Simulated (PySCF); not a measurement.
**C5H6: runs on many settings**

Which settings matter for C5H6 (`CC=C1C=C1`)?

Computed with PySCF 2.14.0, with density-fitted response routines of our own, on a single molecule in the gas phase. Atoms count from 0, in the outputs and in this text.

## (1) The molecule as given

11 atoms, charge 0, multiplicity 1; geometry from: GFN2-xTB.

Bonds of the start (Å): C0–C1 1.50, C1–C2 1.31, C2–C3 1.45, C3–C4 1.32, C4–C2 1.45, C0–H5 1.09, C0–H6 1.09, C0–H7 1.09, C1–H8 1.08, C3–H9 1.06, C4–H10 1.06.

## (2) Shielding tensors: BHandHLYP/IGLO-II

Job settings and geometry (Å):

```
{"job": {"kind": "nmr", "xc": "BHandHLYP", "basis": "IGLO-II", "pop": false, "scf": {"aux": "def2-qzvpp-jkfit"}}, "charge": 0, "multiplicity": 1}
C     -1.725967     0.150077    -0.377895
C     -0.618572    -0.455816     0.434049
C      0.648232    -0.166700     0.265067
C      1.733144     0.537951    -0.399261
C      2.061895    -0.291683     0.576104
H     -1.327543     0.847865    -1.110207
H     -2.285036    -0.624801    -0.903543
H     -2.424356     0.683342     0.267955
H     -0.914860    -1.164638     1.195462
H      2.040549     1.229264    -1.146559
H      2.817939    -0.742190     1.172865
```

With the program's defaults for keys left out, this is: GIAO BHandHLYP/IGLO-II NMR shielding, non-relativistic, gas phase.

Started as:

```console
> OMP_NUM_THREADS=1 python probes_run.py task.json out
```

The driver reads the jobs from task.json and runs them one after another.

Log:

```text
final grid: 88272 points
cycle   1  E = -193.8970738984  dE =  9.891e-01  |g| = 3.382e-01  |ddm| = 2.610e+00
cycle   2  E = -193.9105483691  dE = -1.347e-02  |g| = 2.928e-01  |ddm| = 5.736e-01
cycle   3  E = -193.9326374362  dE = -2.209e-02  |g| = 5.491e-02  |ddm| = 2.764e-01
cycle   4  E = -193.9333228579  dE = -6.854e-04  |g| = 2.381e-02  |ddm| = 5.889e-02
cycle   5  E = -193.9334568906  dE = -1.340e-04  |g| = 3.716e-03  |ddm| = 1.968e-02
cycle   6  E = -193.9334601691  dE = -3.279e-06  |g| = 1.511e-03  |ddm| = 4.372e-03
cycle   7  E = -193.9334606898  dE = -5.207e-07  |g| = 2.983e-04  |ddm| = 1.158e-03
cycle   8  E = -193.9334607175  dE = -2.770e-08  |g| = 1.119e-04  |ddm| = 5.022e-04
cycle   9  E = -193.9334607207  dE = -3.241e-09  |g| = 4.360e-05  |ddm| = 1.434e-04
cycle  10  E = -193.9334607212  dE = -4.291e-10  |g| = 1.503e-05  |ddm| = 4.560e-05
converged SCF energy = -193.9334607212

GIAO shielding tensors (ppm)
atom      isotropic    diamagn.    paramagn.     s11        s22        s33       span
  0 C      170.883     241.238     -70.355    161.435    162.629    188.586     27.151
  1 C      112.773     252.378    -139.605     44.384    121.561    172.373    127.989
  2 C       72.684     250.600    -177.916    -44.164     50.621    211.594    255.758
  3 C       49.380     258.605    -209.224    -73.434     23.899    197.675    271.109
  4 C       48.510     262.816    -214.306    -72.355     23.190    194.695    267.050
  5 H       30.615      31.226      -0.611     26.565     30.071     35.210      8.645
  6 H       30.427      29.681       0.746     26.250     28.373     36.659     10.409
  7 H       30.425      29.683       0.742     26.229     28.387     36.658     10.429
  8 H       27.998      31.494      -3.496     23.758     29.920     30.314      6.556
  9 H       24.224      31.590      -7.366     21.620     25.516     25.537      3.917
 10 H       24.314      32.029      -7.714     21.939     25.269     25.735      3.796
```

Wall time 8 s (1 thread of Arm Neoverse V1, shared host); peak memory 0.56 GiB.

Shifts follow as δ = σ(reference) − σ, with reference shieldings (ppm) from runs at the same level and on the same kind of geometry: 1H TMS 32.33, 13C TMS 189.0. The references are single molecules in the gas phase. Atoms listed in one row are averaged.

| atoms | environment | σ (ppm) | δ (ppm) |
| --- | --- | --- | --- |
| C4 | alkene CH | 48.5 | 140.5 |
| C3 | alkene CH | 49.4 | 139.6 |
| C2 | fully substituted alkene carbon | 72.7 | 116.3 |
| C1 | alkene CH | 112.8 | 76.2 |
| C0 | allylic methyl carbon | 170.9 | 18.1 |
| H9 | hydrogen on an alkene CH | 24.22 | 8.10 |
| H10 | hydrogen on an alkene CH | 24.31 | 8.01 |
| H8 | hydrogen on an alkene CH | 28.00 | 4.33 |
| H5, H6, H7 | hydrogen on an allylic methyl carbon | 30.49 | 1.84 |

Ring of atoms C2, C3, C4: NICS(0) -22.7, NICS(1) -7.9, NICS(1)zz -11.7 ppm (means of both faces).

In rings of three or four atoms NICS is ruled by the nearby σ bonds, so it says little on aromaticity.

## (3) Excited states and response: PBE0/def2-SVPD

Same as in step 2 but for these lines:

```diff
@@ -1,2 +1,2 @@
-{"job": {"kind": "nmr", "xc": "BHandHLYP", "basis": "IGLO-II", "pop": false, "scf": {"aux": "def2-qzvpp-jkfit"}}, "charge": 0, "multiplicity": 1}
+{"job": {"kind": "uv", "xc": "PBE0", "basis": "def2-SVPD", "nstates": 3, "ntriplets": 2, "tda": true, "scf": {"max_cycle": 54}}, "charge": 2, "multiplicity": 1}
 C     -1.725967     0.150077    -0.377895
```

With the program's defaults for keys left out, this is: TDA PBE0/def2-SVPD, vertical, gas phase, core orbitals frozen in the response.

Log:

```text
final grid: 88272 points
cycle   1  E = -192.7249536615  dE =  1.634e+00  |g| = 4.368e-01  |ddm| = 6.030e+00
cycle   2  E = -192.5832988940  dE =  1.417e-01  |g| = 8.347e-01  |ddm| = 2.140e+00
cycle   3  E = -192.7908031213  dE = -2.075e-01  |g| = 1.094e-01  |ddm| = 1.266e+00
cycle   4  E = -192.7937153810  dE = -2.912e-03  |g| = 3.518e-02  |ddm| = 2.913e-01
cycle   5  E = -192.7939372171  dE = -2.218e-04  |g| = 1.966e-02  |ddm| = 8.955e-02
cycle   6  E = -192.7940471638  dE = -1.099e-04  |g| = 4.047e-03  |ddm| = 3.446e-02
cycle   7  E = -192.7940512464  dE = -4.083e-06  |g| = 9.974e-04  |ddm| = 8.666e-03
cycle   8  E = -192.7940514729  dE = -2.264e-07  |g| = 3.519e-04  |ddm| = 2.293e-03
cycle   9  E = -192.7940515076  dE = -3.476e-08  |g| = 6.980e-05  |ddm| = 7.537e-04
cycle  10  E = -192.7940515091  dE = -1.432e-09  |g| = 1.177e-05  |ddm| = 1.652e-04
cycle  11  E = -192.7940515091  dE = -4.508e-11  |g| = 2.434e-06  |ddm| = 4.696e-05
converged SCF energy = -192.7940515091

Static polarisability (au): isotropic 49.019, principal 28.420 40.564 78.074

Singlet excitations
state   eV       nm        f      main configurations
  1   1.9065    650.3   0.00003   H->L 0.99
  2   2.8986    427.7   0.00195   H-1->L 0.99
  3   4.4170    280.7   0.00144   H-3->L 0.99

Triplet excitations (Tamm-Dancoff, eV): 1.6032 2.5246
```

It took 8.5 s on 1 thread of Arm Neoverse V1, shared host; peak memory 0.61 GiB.

A normal end doesn't make this result sound: the charge was changed to 2, at the geometry of the original. Its HOMO lies at -21.40 eV, against -6.57 eV in step 2 (BHandHLYP/IGLO-II), a different level, so the two don't compare directly.

## (4) TDDFT and polarisability: PBE0/def2-SVPD

Same as in step 3 but for these lines:

```diff
@@ -1,2 +1,2 @@
-{"job": {"kind": "uv", "xc": "PBE0", "basis": "def2-SVPD", "nstates": 3, "ntriplets": 2, "tda": true, "scf": {"max_cycle": 54}}, "charge": 2, "multiplicity": 1}
+{"job": {"kind": "uv", "xc": "PBE0", "basis": "def2-SVPD", "nstates": 12, "ntriplets": 2, "tda": true, "scf": {"damp": 0.1}}, "charge": 0, "multiplicity": 1}
 C     -1.725967     0.150077    -0.377895
```

With the program's defaults for keys left out, this is: TDA PBE0/def2-SVPD, vertical, gas phase, core orbitals frozen in the response.

Log:

```text
damping 0.10 in the first 6 cycles
final grid: 88272 points
cycle   1  E = -193.6049741800  dE =  7.535e-01  |g| = 3.704e-01  |ddm| = 6.076e+00
cycle   2  E = -193.6032501299  dE =  1.724e-03  |g| = 3.928e-01  |ddm| = 1.325e+00
cycle   3  E = -193.5807670380  dE =  2.248e-02  |g| = 4.944e-01  |ddm| = 1.339e+00
cycle   4  E = -193.5331393697  dE =  4.763e-02  |g| = 6.327e-01  |ddm| = 1.729e+00
cycle   5  E = -193.4344261408  dE =  9.871e-02  |g| = 8.910e-01  |ddm| = 2.401e+00
cycle   6  E = -193.0423758056  dE =  3.921e-01  |g| = 1.418e+00  |ddm| = 3.588e+00
cycle   7  E = -191.8548987084  dE =  1.187e+00  |g| = 2.601e+00  |ddm| = 7.506e+00
cycle   8  E = -193.6282716472  dE = -1.773e+00  |g| = 2.721e-01  |ddm| = 5.755e+00
cycle   9  E = -193.6377261454  dE = -9.454e-03  |g| = 1.962e-01  |ddm| = 6.993e-01
cycle  10  E = -193.6472094894  dE = -9.483e-03  |g| = 2.165e-02  |ddm| = 3.286e-01
cycle  11  E = -193.6472987736  dE = -8.928e-05  |g| = 1.337e-02  |ddm| = 5.380e-02
cycle  12  E = -193.6473453057  dE = -4.653e-05  |g| = 4.400e-03  |ddm| = 2.516e-02
cycle  13  E = -193.6473501866  dE = -4.881e-06  |g| = 8.927e-04  |ddm| = 7.118e-03
cycle  14  E = -193.6473504357  dE = -2.490e-07  |g| = 3.213e-04  |ddm| = 2.264e-03
cycle  15  E = -193.6473504688  dE = -3.312e-08  |g| = 5.994e-05  |ddm| = 8.620e-04
cycle  16  E = -193.6473504697  dE = -9.532e-10  |g| = 1.823e-05  |ddm| = 1.565e-04
converged SCF energy = -193.6473504697

Static polarisability (au): isotropic 58.542, principal 39.803 54.767 81.056

Singlet excitations
state   eV       nm        f      main configurations
  1   4.1846    296.3   0.01556   H->L 0.97
  2   5.6571    219.2   0.00043   H->L+1 0.95
  3   6.0678    204.3   0.00011   H->L+2 0.83, H-1->L 0.15
  4   6.1217    202.5   0.00025   H-1->L 0.81, H->L+2 0.15
  5   6.2448    198.5   0.00920   H->L+3 0.92
  6   6.9482    178.4   0.00029   H->L+6 0.70, H->L+5 0.25
  7   7.0042    177.0   0.00762   H->L+5 0.71, H->L+6 0.27
  8   7.5179    164.9   0.72333   H->L+4 0.89
  9   7.7204    160.6   0.00015   H-2->L 0.49, H-4->L 0.41
 10   7.9509    155.9   0.01006   H->L+7 0.95
 11   8.0851    153.3   0.00092   H->L+9 0.78, H->L+10 0.10
 12   8.1975    151.2   0.03986   H->L+8 0.98

Triplet excitations (Tamm-Dancoff, eV): 3.0516 4.7076
```

Wall time 12 s (1 thread of Arm Neoverse V1, shared host); peak memory 0.59 GiB.

Frontier orbitals and where they lie:

| orbital | eV | atoms |
| --- | --- | --- |
| HOMO−3 | -10.49 | C4 23 %, C3 23 %, C2 18 % |
| HOMO−2 | -9.98 | C0 30 %, H5 16 %, C1 14 % |
| HOMO−1 | -8.43 | C2 25 %, C3 17 %, C4 17 % |
| HOMO | -5.76 | C1 35 %, C2 25 %, C3 11 % |
| LUMO | -0.53 | C4 39 %, C3 39 %, C2 8 % |
| LUMO+1 | 1.04 | C3 27 %, C4 16 %, H9 13 % |
| LUMO+2 | 1.37 | C4 30 %, H10 27 %, C0 14 % |

With each of the 12 states as a Gaussian band of 0.4 eV half-width at 1/e, the curve within the window shown has maxima at 296 nm (ε 630), 198 nm (ε 400), 165 nm (ε 30,000) L/(mol cm). Beyond the last state computed it falls off for lack of states. The curve at chosen wavelengths:

| nm | ε (L/mol/cm) |
| --- | --- |
| 146 | 1068 |
| 154 | 6645 |
| 162 | 26456 |
| 170 | 21828 |
| 178 | 4790 |
| 186 | 608 |
| 194 | 376 |
| 202 | 370 |
| 210 | 206 |
| 218 | 77 |
| 226 | 26 |
| 234 | 10 |
| 242 | 6 |
| 249 | 13 |
| 257 | 48 |
| 265 | 136 |
| 273 | 282 |
| 281 | 454 |
| 289 | 587 |
| 297 | 630 |
| 305 | 577 |
| 313 | 463 |
| 321 | 331 |
| 329 | 215 |
| 337 | 128 |
| 345 | 72 |

Further results of this job:

| property | computed |
| --- | --- |
| dipole moment (D) | 1.69 |
| polarisability (Å³) | 8.68 |
| HOMO–LUMO gap (eV) | 5.23 |
| −ε(HOMO) (eV) | 5.76 |

## (5) Indirect couplings: PBE0/pcJ-1

Job settings and geometry (Å):

```
{"job": {"kind": "j", "xc": "PBE0", "basis": "pcJ-1", "scf": {"max_cycle": 100}}, "charge": 0, "multiplicity": 1}
C     -1.674188     0.145575    -0.366558
C     -0.600015    -0.442142     0.421028
C      0.628785    -0.161699     0.257115
C      1.681150     0.521812    -0.387283
C      2.000038    -0.282933     0.558821
H     -1.287717     0.822429    -1.076901
H     -2.216485    -0.606057    -0.876437
H     -2.351625     0.662842     0.259916
H     -0.887414    -1.129699     1.159598
H      1.979333     1.192386    -1.112162
H      2.733401    -0.719924     1.137679
```

Level: PBE0/pcJ-1 indirect spin-spin coupling, non-relativistic, gas phase.

Log:

```text
final grid: 88272 points
cycle   1  E = -193.7144404291  dE =  1.134e+00  |g| = 4.516e-01  |ddm| = 2.853e+00
cycle   2  E = -193.6987085187  dE =  1.573e-02  |g| = 5.174e-01  |ddm| = 9.446e-01
cycle   3  E = -193.7690677113  dE = -7.036e-02  |g| = 7.589e-02  |ddm| = 5.687e-01
cycle   4  E = -193.7701863100  dE = -1.119e-03  |g| = 3.522e-02  |ddm| = 1.006e-01
cycle   5  E = -193.7704829514  dE = -2.966e-04  |g| = 8.007e-03  |ddm| = 3.697e-02
cycle   6  E = -193.7704964182  dE = -1.347e-05  |g| = 1.877e-03  |ddm| = 7.647e-03
cycle   7  E = -193.7704971762  dE = -7.580e-07  |g| = 3.216e-04  |ddm| = 1.635e-03
cycle   8  E = -193.7704971942  dE = -1.806e-08  |g| = 1.486e-04  |ddm| = 3.892e-04
cycle   9  E = -193.7704971991  dE = -4.855e-09  |g| = 4.934e-05  |ddm| = 1.457e-04
cycle  10  E = -193.7704971996  dE = -5.448e-10  |g| = 1.379e-05  |ddm| = 4.538e-05
converged SCF energy = -193.7704971996

Indirect spin-spin couplings (Hz)
  i      j    bonds     total        FC       PSO       DSO        SD
  0 C    1 C    1     44.799    45.286    -0.686     0.198         -
  0 C    2 C    2      1.248     1.478    -0.203    -0.027         -
  0 C    3 C    3      4.149     4.168     0.012    -0.031         -
  0 C    4 C    3      6.215     6.345    -0.036    -0.095         -
  0 C    5 H    1    117.650   115.674     1.241     0.735         -
  0 C    6 H    1    118.799   116.777     1.331     0.690         -
  0 C    7 H    1    118.750   116.727     1.332     0.690         -
  0 C    8 H    2      2.581     2.622     0.341    -0.383         -
  0 C    9 H    4      1.287     1.271     0.163    -0.146         -
  0 C   10 H    4      1.429     1.462     0.329    -0.362         -
  1 C    2 C    1    118.212   124.797    -6.854     0.270         -
  1 C    3 C    2     -2.910    -1.667    -1.127    -0.116         -
  1 C    4 C    2     -2.567    -1.394    -1.056    -0.117         -
  1 C    5 H    2     -5.973    -5.890     0.137    -0.220         -
  1 C    6 H    2     -7.873    -7.919     0.252    -0.205         -
  1 C    7 H    2     -7.958    -8.003     0.248    -0.203         -
  1 C    8 H    1    146.170   144.161     1.011     0.998         -
  1 C    9 H    3     -1.668    -1.303     0.092    -0.456         -
  1 C   10 H    3     -1.514    -1.173     0.103    -0.444         -
  2 C    3 C    1     26.381    28.416    -2.230     0.195         -
  2 C    4 C    1     27.420    29.488    -2.261     0.192         -
  2 C    5 H    3      8.550     8.871    -0.469     0.148         -
  2 C    6 H    3      6.369     6.502     0.229    -0.362         -
  2 C    7 H    3      6.287     6.419     0.229    -0.361         -
  2 C    8 H    2      1.323     2.766    -1.047    -0.396         -
  2 C    9 H    2      2.204     2.190     0.744    -0.729         -
  2 C   10 H    2      2.383     2.382     0.736    -0.734         -
  3 C    4 C    1     46.767    54.128    -7.508     0.146         -
  3 C    5 H    4     -0.245    -0.233    -0.190     0.179         -
  3 C    6 H    4     -0.368    -0.272     0.166    -0.262         -
  3 C    7 H    4     -0.360    -0.265     0.167    -0.262         -
  3 C    8 H    3     10.448    10.974     0.066    -0.592         -
  3 C    9 H    1    213.118   213.783    -1.505     0.840         -
  3 C   10 H    2     -1.695    -0.939     0.259    -1.015         -
  4 C    5 H    4     -0.294    -0.100     0.109    -0.304         -
  4 C    6 H    4     -0.578    -0.509     0.281    -0.351         -
  4 C    7 H    4     -0.593    -0.524     0.281    -0.351         -
  4 C    8 H    3      5.341     5.537     0.056    -0.252         -
  4 C    9 H    2     -1.827    -1.064     0.248    -1.011         -
  4 C   10 H    1    213.588   214.292    -1.530     0.826         -
  5 H    6 H    2    -14.241   -14.352     3.132    -3.021         -
  5 H    7 H    2    -14.222   -14.333     3.135    -3.023         -
  5 H    8 H    3     12.216    12.293     3.248    -3.325         -
  5 H   10 H    5     -0.156    -0.024     1.231    -1.363         -
  6 H    7 H    2    -17.107   -17.262     3.199    -3.044         -
  6 H    8 H    3      4.271     4.370     0.840    -0.939         -
  6 H    9 H    5     -0.847    -0.754     0.872    -0.964         -
  6 H   10 H    5     -0.351    -0.259     1.146    -1.238         -
  7 H    8 H    3      4.332     4.431     0.827    -0.926         -
  7 H    9 H    5     -0.846    -0.754     0.878    -0.970         -
  7 H   10 H    5     -0.351    -0.259     1.145    -1.237         -
  8 H    9 H    4      1.647     1.894     1.877    -2.124         -
  8 H   10 H    4      2.144     2.256     0.748    -0.860         -
  9 H   10 H    3      2.948     3.108     2.774    -2.934         -
```

It took 14 s on 1 thread of Arm Neoverse V1, shared host; peak memory 0.78 GiB.

All coordinates were scaled by 0.97, so these values belong to a distorted geometry and are kept out of the summary. Its HOMO lies at -5.72 eV, against -6.57 eV in step 2 (BHandHLYP/IGLO-II), a different level, so the two don't compare directly.

(Part 1 of 2 ends here.)
